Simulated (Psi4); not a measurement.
**C4H10O (1-methoxypropane): PBE0/def2-SVP**

Aim: the vertical singlet–triplet gap of C4H10O (1-methoxypropane) at PBE0/def2-SVP, from 2 runs. The job is set up through a QCSchema input.

The calculation is run with Psi4 1.11.

3 further runs of the same task are left out: 3 set aside as unsound or not needed.

**1. Starting point**

C4H10O: 15 atoms, total charge 0, spin state singlet. As SMILES, `CCCOC`. Geometry: relaxed at PBE0-D4/def2-TZVP. This is one conformer, not always the lowest.

Bond lengths: C1–C2 1.519 Å, C2–C3 1.511 Å, C3–O4 1.405 Å, O4–C5 1.398 Å, C1–H6 1.094 Å, C1–H7 1.092 Å, C1–H8 1.091 Å, C2–H9 1.095 Å, C2–H10 1.095 Å, C3–H11 1.101 Å, C3–H12 1.103 Å, C5–H13 1.090 Å, C5–H14 1.100 Å, C5–H15 1.100 Å. Some angles: C1–C2–C3 113.1°, C2–C3–O4 109.3°, C3–O4–C5 112.5°, C1–C2–H9 110.3°, C1–C2–H10 110.2°, C3–C2–H9 107.9°, C3–C2–H10 108.5°, C2–C1–H6 111.0°, C2–C1–H7 111.3°, C2–C1–H8 110.8°.

**2. Energy and gradient at PBE0/def2-SVP**

Input file job.json:

```json
{
  "schema_name": "qcschema_input",
  "schema_version": 1,
  "molecule": {
    "schema_name": "qcschema_molecule",
    "schema_version": 2,
    "symbols": ["C", "C", "C", "O", "C", "H", "H", "H", "H", "H", "H", "H", "H", "H", "H"],
    "geometry": [-3.00542043, -1.39291713, -1.96191366, -0.70826935, -2.45683293, -0.60943668, 1.26365986, -0.47639996, -0.02494438, 0.23640474, 1.3220524, 1.63631385, 1.94244948, 3.25448633, 2.21513696, -2.4715728, -0.53781606, -3.76679108, -4.39512502, -2.86841528, -2.3508193, -3.91626842, 0.06254993, -0.82051908, 0.18613802, -3.92533911, -1.76065783, -1.2785887, -3.35728743, 1.16369335, 2.94400433, -1.35550055, 0.83318025, 1.88670256, 0.45806961, -1.78106687, 1.00042101, 4.55896428, 3.5024184, 3.65019498, 2.51522547, 3.13996893, 2.52561897, 4.2938357, 0.51306064],
    "molecular_charge": 0,
    "molecular_multiplicity": 1,
    "fix_symmetry": "c1",
    "fix_com": true,
    "fix_orientation": true
  },
  "driver": "gradient",
  "model": {
    "method": "pbe0",
    "basis": "def2-SVP"
  },
  "keywords": {
    "reference": "rks",
    "puream": true,
    "e_convergence": 1e-09,
    "d_convergence": 1e-08,
    "scf_type": "pk",
    "dft_radial_points": 99,
    "dft_spherical_points": 590
  }
}
```

Run with:

```bash
$ psi4 --qcschema job.json -n 1 --memory 1600MB
```

stdout:

```text
[...]
  Running in c1 symmetry.
[...]
  Nuclear repulsion =  192.703048934648393
[...]
  Multiplicity = 1
[...]
  Nalpha       = 21
  Nbeta        = 21
[...]
    Number of basis functions: 120
[...]
   @RKS iter   1:  -232.85394527890730   -2.31134e-01   6.68286e-03 DIIS/ADIIS
[...]
   @RKS iter  11:  -233.20620815572016   -1.66267e-11   4.85415e-09 DIIS
[...]
    Orbital Energies [Eh]
    ---------------------
    Doubly Occupied:
       1A    -19.206491     2A    -10.270272     3A    -10.270202
       4A    -10.224250     5A    -10.214120     6A     -1.053376
       7A     -0.800338     8A     -0.714656     9A     -0.659611
      10A     -0.591687    11A     -0.507652    12A     -0.495412
      13A     -0.471538    14A     -0.439811    15A     -0.420051
      16A     -0.402327    17A     -0.363473    18A     -0.349264
      19A     -0.345000    20A     -0.323567    21A     -0.265368
[...]
  @RKS Final Energy:  -233.20620815572016
   => Energetics <=
    Nuclear Repulsion Energy =            192.7030489346483932
    One-Electron Energy =                -696.7483718555976111
    Two-Electron Energy =                 296.4662447126806910
    DFT Exchange-Correlation Energy =     -25.6271299474516354
    Empirical Dispersion Energy =           0.0000000000000000
    VV10 Nonlocal Energy =                  0.0000000000000000
    Total Energy =                       -233.2062081557201623
[...]
 Multipole Moments:
 ------------------------------------------------------------------------------------
     Multipole            Electronic (a.u.)      Nuclear  (a.u.)        Total (a.u.)
 ------------------------------------------------------------------------------------
 L = 1.  Multiply by 2.5417464519 to convert [e a0] to [Debye]
 Dipole X            :          1.4485401           -1.0227198            0.4258203
 Dipole Y            :         -3.9577213            3.9907236            0.0330023
 Dipole Z            :         -9.6182226            9.4760316           -0.1421909
 Magnitude           :                                                    0.4501448
[...]
  -Total Gradient:
     Atom            X                  Y                   Z
    ------   -----------------  -----------------  -----------------
       1       -0.003381896574     0.002638659403    -0.002076284243
       2        0.000885802696    -0.004948058439     0.002623042598
       3        0.007214219841    -0.002905456098    -0.006040750306
       4       -0.004242590734    -0.000556691564     0.001647487149
       5        0.007687576754     0.007752437549     0.002063063336
       6       -0.001098854345    -0.002320330558     0.004877455541
       7        0.003983850256     0.003845311425     0.001211019516
       8        0.002177119523    -0.004226414134    -0.003308848231
       9       -0.002218139388     0.004113352879     0.002800817162
      10        0.001200872852     0.002323904944    -0.004702132200
      11       -0.004812020155     0.002577572204    -0.001598020445
      12       -0.002249126838    -0.001710366696     0.004772348451
[...]
```

It took 40 s on 1 thread of Intel Xeon 6975P-C (Granite Rapids), shared host; peak memory 0.79 GiB.

**3. The triplet: the energy at UPBE0/def2-SVP**

Input file input.json:

```json
{
 "schema_name": "qcschema_input",
 "schema_version": 1,
 "molecule": {
  "schema_name": "qcschema_molecule",
  "schema_version": 2,
  "symbols": ["C", "C", "C", "O", "C", "H", "H", "H", "H", "H", "H", "H", "H", "H", "H"],
  "geometry": [-3.00542043, -1.39291713, -1.96191366, -0.70826935, -2.45683293, -0.60943668, 1.26365986, -0.47639996, -0.02494438, 0.23640474, 1.3220524, 1.63631385, 1.94244948, 3.25448633, 2.21513696, -2.4715728, -0.53781606, -3.76679108, -4.39512502, -2.86841528, -2.3508193, -3.91626842, 0.06254993, -0.82051908, 0.18613802, -3.92533911, -1.76065783, -1.2785887, -3.35728743, 1.16369335, 2.94400433, -1.35550055, 0.83318025, 1.88670256, 0.45806961, -1.78106687, 1.00042101, 4.55896428, 3.5024184, 3.65019498, 2.51522547, 3.13996893, 2.52561897, 4.2938357, 0.51306064],
  "molecular_charge": 0,
  "molecular_multiplicity": 3,
  "fix_symmetry": "c1"
 },
 "driver": "energy",
 "model": {
  "method": "pbe0",
  "basis": "def2-SVP"
 },
 "keywords": {
  "reference": "uks",
  "puream": true,
  "e_convergence": 1e-09,
  "d_convergence": 1e-08,
  "scf_type": "pk",
  "dft_radial_points": 99,
  "dft_spherical_points": 590,
  "maxiter": 200
 }
}
```

Run with:

```bash
$ psi4 --qcschema input.json -n 1 --memory 1600MB
```

stdout:

```text
[...]
  Running in c1 symmetry.
[...]
  Nuclear repulsion =  192.703048934648450
[...]
  Multiplicity = 3
[...]
  Nalpha       = 22
  Nbeta        = 20
[...]
    Number of basis functions: 120
[...]
   @UKS iter   1:  -232.55024420976684    7.25673e-02   6.74280e-03 ADIIS/DIIS
[...]
   @UKS iter  19:  -232.92744140285902   -4.60432e-12   4.74738e-09 DIIS
[...]
   @S^2 Observed:                2.005149314E+00
[...]
    Orbital Energies [Eh]
    ---------------------
    Alpha Occupied:
       1A    -19.385843     2A    -10.300549     3A    -10.300042
       4A    -10.241694     5A    -10.226901     6A     -1.192296
       7A     -0.839936     8A     -0.760417     9A     -0.704280
      10A     -0.631232    11A     -0.593778    12A     -0.578868
      13A     -0.533964    14A     -0.473252    15A     -0.452535
      16A     -0.429785    17A     -0.417436    18A     -0.401979
      19A     -0.371103    20A     -0.367607    21A     -0.359382
      22A     -0.012251
    Alpha Virtual:
      23A      0.071874    24A      0.086762    25A      0.088611
[...]
  @UKS Final Energy:  -232.92744140285902
   => Energetics <=
    Nuclear Repulsion Energy =            192.7030489346484501
    One-Electron Energy =                -694.5951660973156550
    Two-Electron Energy =                 294.4823098811108366
    DFT Exchange-Correlation Energy =     -25.5176341213026348
    Empirical Dispersion Energy =           0.0000000000000000
    VV10 Nonlocal Energy =                  0.0000000000000000
    Total Energy =                       -232.9274414028590172
[...]
 Multipole Moments:
 ------------------------------------------------------------------------------------
     Multipole            Electronic (a.u.)      Nuclear  (a.u.)        Total (a.u.)
 ------------------------------------------------------------------------------------
 L = 1.  Multiply by 2.5417464519 to convert [e a0] to [Debye]
 Dipole X            :         -0.4873047            0.2117323           -0.2755724
 Dipole Y            :          0.6857522           -0.6186002            0.0671520
 Dipole Z            :          2.2014321           -2.0120321            0.1894000
 Magnitude           :                                                    0.3410600
[...]
```

The result, in JSON:

```text
{
 "driver": "energy",
 "model": {
  "method": "pbe0",
  "basis": "def2-SVP"
 },
 "success": true,
 "return_result": -232.92744140285902,
 "properties": {
  "calcinfo_nbasis": 120,
  "calcinfo_nmo": 120,
  "calcinfo_nalpha": 22,
  "calcinfo_nbeta": 20,
  "calcinfo_natom": 15,
  "nuclear_repulsion_energy": 192.70304893464845,
  "return_energy": -232.92744140285902,
  "scf_one_electron_energy": -694.5951660973157,
  "scf_two_electron_energy": 294.48230988111084,
  "scf_xc_energy": -25.517634121302635,
  "scf_dipole_moment": [-0.275572397283975, 0.06715200403091881, 0.1894000088047374],
  "scf_total_energy": -232.92744140285902,
  "scf_iterations": 19
 }
}
```

It took 68 s on 1 thread of Intel Xeon 6975P-C (Granite Rapids), shared host; peak memory 0.78 GiB.

**4. Summary of results**

Level: PBE0/def2-SVP.

| quantity | value |
| --- | --- |
| singlet: total energy | -233.20621 Eh |
| singlet: dipole moment | 1.14 D |
| singlet: HOMO energy | -7.22 eV |
| singlet: LUMO energy | 1.90 eV |
| singlet: HOMO–LUMO gap | 9.12 eV |
| singlet: largest force on an atom | 0.571 eV/Å |
| triplet: total energy | -232.92744 Eh |
| triplet: dipole moment | 0.87 D |
| triplet: HOMO energy (highest over α and β) | -0.33 eV |
| triplet: ⟨S²⟩ | 2.005 |
| vertical energy of the triplet above the singlet | 7.586 eV |

**Reading.** At this shape the triplet lies 7.59 eV (732 kJ/mol) above the singlet. The largest force (singlet) is 0.57 eV/Å: the shape isn't a stationary point for this species at this level.
